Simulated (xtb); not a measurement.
xtb input (GFN2-xTB):

```bash
xtb mol.xyz --gfn 2 --sp --chrg 0 --uhf 1
```
mol.xyz:
```
13

C      0.00120855     0.02708658     0.35198259
H      0.00587364    -0.08304392     1.45078206
C     -0.00664579     1.48103266     0.03757694
H     -0.93626071     2.03281437    -0.01005973
H      0.91748488     2.04131070    -0.01707847
C      1.26857642    -0.66006722    -0.16919792
H      1.30800293    -0.61547010    -1.26008847
H      2.16712783    -0.17716068     0.21971490
H      1.29371115    -1.71022549     0.12827181
C     -1.26371755    -0.67167357    -0.15961002
H     -1.31181055    -0.62747758    -1.25016920
H     -1.27697189    -1.72200779     0.13800506
H     -2.16368700    -0.19701026     0.23611246
```

End of the output:

```
 ---------------------------------------------------------------------------
     #   Z sym  total        # sym  WBO       # sym  WBO       # sym  WBO
 ---------------------------------------------------------------------------
     1   6 C    3.996 --     3 C    1.089    10 C    0.995     6 C    0.995
                             2 H    0.915
     2   1 H    0.994 --     1 C    0.915
     3   6 C    3.174 --     1 C    1.089     5 H    0.984     4 H    0.984
     4   1 H    0.999 --     3 C    0.984
     5   1 H    0.999 --     3 C    0.984
     6   6 C    3.996 --     1 C    0.995     7 H    0.987     9 H    0.987
                             8 H    0.987
     7   1 H    0.999 --     6 C    0.987
     8   1 H    0.999 --     6 C    0.987
     9   1 H    0.999 --     6 C    0.987
    10   6 C    3.996 --     1 C    0.995    11 H    0.987    12 H    0.987
                            13 H    0.987
    11   1 H    0.999 --    10 C    0.987
    12   1 H    0.999 --    10 C    0.987
    13   1 H    0.999 --    10 C    0.987
 ---------------------------------------------------------------------------

Topologies differ in total number of bonds
Writing topology from bond orders to xtbtopo.mol

molecular dipole:
                 x           y           z       tot (Debye)
 q only:        0.001      -0.169       0.056
   full:        0.001      -0.177       0.090       0.505
molecular quadrupole (traceless):
                xx          xy          yy          xz          yz          zz
 q only:        0.436       0.004      -0.459      -0.002       0.020       0.023
  q+dip:        0.454       0.002      -0.252      -0.001      -0.327      -0.203
   full:        0.430       0.004      -0.424      -0.001      -0.088      -0.006

           -------------------------------------------------
          | TOTAL ENERGY              -13.065189935481 Eh   |
          | GRADIENT NORM               0.014325308862 Eh/α |
          | HOMO-LUMO GAP              10.569965674289 eV   |
           -------------------------------------------------

------------------------------------------------------------------------
------------------------------------------------------------------------
Note: The following floating-point exceptions are signalling: IEEE_UNDERFLOW_FLAG IEEE_DENORMAL
normal termination of xtb
 total:
 SCF:
```
